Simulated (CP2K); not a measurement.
# [AlH3]− (SMILES [AlH3-]) at PM6

What is the vertical electron affinity of [AlH3]− at PM6? The job is set up through an ASE script.

The results are computed with CP2K 2026.2.

2 further runs of the same task are left out: 1 that didn't finish, 1 set aside as unsound or not needed.

## 1. The structure to begin with

The species is [AlH3]− (4 atoms), meant as a doublet with charge -1. As SMILES, `[AlH3-]`. Geometry: a GFN2-xTB relaxation, a rough one for these elements and not checked as a minimum.

Bond lengths: Al1–H2 1.684 Å, Al1–H3 1.685 Å, Al1–H4 1.685 Å. Angles: H2–Al1–H3 101.1°, H2–Al1–H4 101.1°, H3–Al1–H4 101.1°.

## 2. Energy and gradient at PM6

Contents of molecule.xyz:

```xyz
4

Al    -0.161060     0.455350    -0.307260
H      0.471920     0.754070     1.224440
H     -1.350110    -0.683860     0.050500
H      1.039250    -0.525560    -0.967690
```

Contents of job.py:

```python
import numpy as np
from ase.io import read
from ase.calculators.cp2k import CP2K

atoms = read("molecule.xyz")
atoms.set_cell([18.4, 17.4, 18.2])
atoms.center()
template = """
&FORCE_EVAL
 METHOD Quickstep
 &DFT
  CHARGE -1
  MULTIPLICITY 2
  UKS T
  &QS
   METHOD PM6
   EPS_DEFAULT 1.0E-10
   &SE
    &COULOMB
     CUTOFF [angstrom] 50
     RC_RANGE [angstrom] 0
    &END COULOMB
    &EXCHANGE
     CUTOFF [angstrom] 50
     RC_RANGE [angstrom] 0
    &END EXCHANGE
   &END SE
  &END QS
  &POISSON
   PERIODIC NONE
   POISSON_SOLVER ANALYTIC
  &END POISSON
  &SCF
   SCF_GUESS ATOMIC
   EPS_SCF 1.0E-06
   MAX_SCF 150
   &DIAGONALIZATION
    ALGORITHM STANDARD
   &END DIAGONALIZATION
   &MIXING
    METHOD DIRECT_P_MIXING
    ALPHA 0.4
   &END MIXING
  &END SCF
  &PRINT
   &MOMENTS
    PERIODIC F
    REFERENCE COM
    MAX_MOMENT 1
   &END MOMENTS
   &MO ON
    ENERGIES T
    OCCUPATION_NUMBERS T
    NDIGITS 6
    &EACH
     QS_SCF 0
    &END EACH
    ADD_LAST NUMERIC
   &END MO
   &HIRSHFELD OFF
   &END HIRSHFELD
  &END PRINT
 &END DFT
 &SUBSYS
 &END SUBSYS
&END FORCE_EVAL
"""
calculator = CP2K(command="cp2k.psmp -s", label="calc", inp=template, basis_set=None, basis_set_file=None, potential_file=None, pseudo_potential=None, xc=None, cutoff=None, max_scf=None, charge=None, uks=False,
            force_eval_method=None, print_level="LOW", poisson_solver=None, stress_tensor=False)
atoms.calc = calculator
e = atoms.get_potential_energy()
f = atoms.get_forces()
print(f"energy = {e:.6f} eV")
print("forces (eV/angstrom):")
for s, v in zip(atoms.get_chemical_symbols(), f):
    print(f"{s:2s} {v[0]:10.5f} {v[1]:10.5f} {v[2]:10.5f}")
```

On the command line:

```sh
$ OMP_NUM_THREADS=1 python job.py
```

Log:

```text
energy = -87.656100 eV
forces (eV/angstrom):
Al    0.99936   -2.84501    1.90739
H    -0.62006    0.32282   -1.40453
H     0.63914    1.31671   -0.60441
H    -1.01844    1.20548    0.10155
```

calc.out:

```text
CP2K| version string:                                       CP2K version 2026.2
 CP2K| Input file name                                                  calc.inp

[... 19 lines left out ...]
 *** WARNING in qs_kind_types.F:2264 :: Information provided in the input ***
[... 84 lines left out ...]
  *** SCF run converged in    19 steps ***
[... 9 lines left out ...]
  Heat of formation [kcal/mol]:                               100.81796937526828
[... 21 lines left out ...]
 SE_DIPOLE| Moment [a.u.]           0.12011398      -0.34087856       0.22920835
[... 1 line left out ...]
 SE_DIPOLE| Derivative [a.u.]       0.00000000       0.00000000       0.00000000
[... 27 lines left out ...]
 -------------------------------------------------------------------------------
```

It took 1.6 s on 1 thread of Intel Xeon 6975P-C (Granite Rapids), shared host; peak memory 0.18 GiB.

## 3. Singlet [AlH3]2−, same level

molecule.xyz is that of step 2.

Contents of job.py:

```python
import numpy as np
from ase.io import read
from ase.calculators.cp2k import CP2K

atoms = read("molecule.xyz")
atoms.set_cell([18.4, 17.4, 18.2])
atoms.center()
template = """
&FORCE_EVAL
    METHOD Quickstep
    &DFT
        CHARGE -2
        &QS
            METHOD PM6
            EPS_DEFAULT 1.0E-10
            &SE
                &COULOMB
                    CUTOFF [angstrom] 50
                    RC_RANGE [angstrom] 0
                &END COULOMB
                &EXCHANGE
                    CUTOFF [angstrom] 50
                    RC_RANGE [angstrom] 0
                &END EXCHANGE
            &END SE
        &END QS
        &POISSON
            PERIODIC NONE
            POISSON_SOLVER ANALYTIC
        &END POISSON
        &SCF
            SCF_GUESS ATOMIC
            EPS_SCF 1.0E-06
            MAX_SCF 100
            ADDED_MOS 4
            &DIAGONALIZATION
                ALGORITHM STANDARD
            &END DIAGONALIZATION
            &MIXING
                METHOD DIRECT_P_MIXING
                ALPHA 0.4
            &END MIXING
        &END SCF
        &PRINT
            &MOMENTS
                PERIODIC F
                REFERENCE COM
                MAX_MOMENT 1
            &END MOMENTS
            &MO ON
                ENERGIES T
                OCCUPATION_NUMBERS T
                NDIGITS 6
                &EACH
                    QS_SCF 0
                &END EACH
                ADD_LAST NUMERIC
            &END MO
            &HIRSHFELD OFF
            &END HIRSHFELD
        &END PRINT
    &END DFT
    &SUBSYS
    &END SUBSYS
&END FORCE_EVAL
"""
calculator = CP2K(command="cp2k.psmp -s", label="job", inp=template, basis_set=None, basis_set_file=None, potential_file=None, pseudo_potential=None, xc=None, cutoff=None, max_scf=None, charge=None, uks=False,
            force_eval_method=None, print_level="LOW", poisson_solver=None, stress_tensor=False)
atoms.calc = calculator
print("E / eV:", round(atoms.get_potential_energy(), 6))
forces = atoms.get_forces()
print(np.array2string(forces, precision=5, suppress_small=True))
print("largest force / (eV/A): %.4f" % np.linalg.norm(forces, axis=1).max())
```

On the command line:

```sh
$ OMP_NUM_THREADS=1 python job.py
```

Log:

```text
E / eV: -81.630178
[[-0.01563  0.02364 -0.02885]
 [-0.14594 -0.33964 -0.39501]
 [ 0.52138  0.18789  0.02432]
 [-0.3598   0.12811  0.39954]]
largest force / (eV/A): 0.5547
```

job.out:

```text
CP2K| version string:                                       CP2K version 2026.2
 CP2K| Input file name                                                   job.inp

[... 19 lines left out ...]
 *** WARNING in qs_kind_types.F:2264 :: Information provided in the input ***
[... 71 lines left out ...]
  *** SCF run converged in    20 steps ***
[... 9 lines left out ...]
  Heat of formation [kcal/mol]:                               239.77904831910658
[... 14 lines left out ...]
 SE_DIPOLE| Moment [a.u.]          -0.00956200       0.02436455      -0.01811137
[... 1 line left out ...]
 SE_DIPOLE| Derivative [a.u.]       0.00000000       0.00000000       0.00000000
[... 27 lines left out ...]
 -------------------------------------------------------------------------------
```

Wall time 1.7 s (1 thread of Intel Xeon 6975P-C (Granite Rapids), shared host); peak memory 0.19 GiB.

## 4. Results

Level: PM6.

| quantity | value |
| --- | --- |
| doublet [AlH3]−: total energy | -3.22130 Eh |
| doublet [AlH3]−: HOMO energy (highest over α and β) | -1.65 eV |
| doublet [AlH3]−: heat of formation | 100.8 kcal/mol |
| singlet [AlH3]2−: total energy | -2.99985 Eh |
| singlet [AlH3]2−: HOMO energy | 5.63 eV |
| singlet [AlH3]2−: LUMO energy | 16.93 eV |
| singlet [AlH3]2−: HOMO–LUMO gap | 11.30 eV |
| singlet [AlH3]2−: heat of formation | 239.8 kcal/mol |
| vertical electron affinity (to the singlet dianion) | -6.026 eV |

What this shows: The dianion lies 6.03 eV (581 kJ/mol) above the anion: the electron isn't bound at this level. The HOMO (singlet [AlH3]2−) lies at positive energy, 5.63 eV: the electron is unbound at this level or held by a compact basis; values depend on the basis.
